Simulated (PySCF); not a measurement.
Lewis adducts of Al(CH3)3. Gas-phase values, no solvent. One relaxed conformer stands for each flexible species; it need not be the lowest. Strings in code marks are SMILES. All members: neutral, multiplicity 1. Level: B3LYP-D3(BJ)/def2-TZVP // PBE0-D3(BJ)/def2-SVP (PySCF). B3LYP has the VWN-RPA correlation part, as in Gaussian. Delta-SCF ions had no search for a lower state.  The removal energy is E(N − 1 electrons) − E(N electrons) at the parent's geometry; ε(HOMO) is measured against the vacuum level.

```tsv
species	−ε(HOMO) (eV)	vertical ionisation energy (Delta-SCF) (eV)
[Al(CH3)3(CH3CN)]	6.32	8.38
[Al(CH3)3(pyridine)]	6.33	8.30
[Al(CH3)3(H2O)]	6.69	8.83
[Al(CH3)3(H2S)]	6.89	8.96
`[CH3][Al]([CH3])[CH3]`	7.33	9.53
`O`	8.62	12.71
`CC#N`	9.19	withheld
`C#N`	10.12	13.67
```

Problem. Fit vertical ionisation energy (Delta-SCF) = a + b·x to the 7 complete rows by least squares, with x = −ε(HOMO) in eV. Give a, b and the rms residual, and predict the withheld value.

Solution. Means of the 7 rows: x̄ = 7.4714, ȳ = 10.054 eV. Σ(x − x̄)² = 11.931 and Σ(x − x̄)(y − ȳ) = 18.224, so b = 1.527 and a = ȳ − b·x̄ = -1.355 eV. The rms residual is 0.404 eV. At x = 9.19 the line gives 12.68 eV. The run for `CC#N` gave 12.19 eV, so the line is off by 0.49 eV, within twice the rms residual.

Codes: PySCF.
